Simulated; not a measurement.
Two isomers of C4H7FS: A = `CC(=S)C(C)F`, B = `C/C=C(\F)CS`.

Program: an electronic-structure code. Geometries: PBE0-D4/def2-TZVP. ΔE: electronic, gas phase. CCSD(T)/CBS is the MP2 limit (def2-TZVPP, def2-QZVPP) plus CCSD(T) − MP2 in def2-TZVPP, frozen cores. DFT in def2-TZVPP. B3LYP here is the variant with VWN-RPA as its local correlation; programs differ in this. Each species was taken in one conformer, which may not be the lowest.

Problem. Which isomer does CCSD(T)/CBS put lower? Give the gap. (Best estimate.)

Solution. The calculation gave: A, by 19.2 kJ/mol.

Problem. Give E(B) − E(A) in kJ/mol with B3LYP, PBE-D4, r2SCAN-D4, MP2/def2-TZVPP, ωB97M-V, CCSD/def2-TZVPP, HF/def2-TZVPP. (An estimate is asked.)

Solution. The program gave: B3LYP 10.0, PBE-D4 13.1, r2SCAN-D4 16.5, MP2/def2-TZVPP 23.3, ωB97M-V 14.6, CCSD/def2-TZVPP 15.1, HF/def2-TZVPP 8.3. None reverses the order clearly.

Largest T1 diagnostic: 0.014.

In def2-TZVPP, CCSD(T) changes the Hartree–Fock value by +10.9 kJ/mol (the triples alone add +4.0 kJ/mol) and MP2 changes it by +15.0 kJ/mol. The D4 term adds +3.6 kJ/mol with B3LYP and +1.9 kJ/mol with PBE0; it sums over pairs of atoms, weighted by their polarisabilities, and B3LYP, whose exchange is more repulsive, gets the larger term.

Wall times of runs on species here (13 atoms): PBE-D4/def2-TZVPP single point (2 runs), 2.1 to 2.2 s each; PBE0-D4/def2-TZVP relaxation (2 runs), 12 to 14 s each. They ran on one NVIDIA H100 GPU, with 2 threads of AMD EPYC 7R13. The hosts and some GPUs were shared with other jobs. The program was a development build.
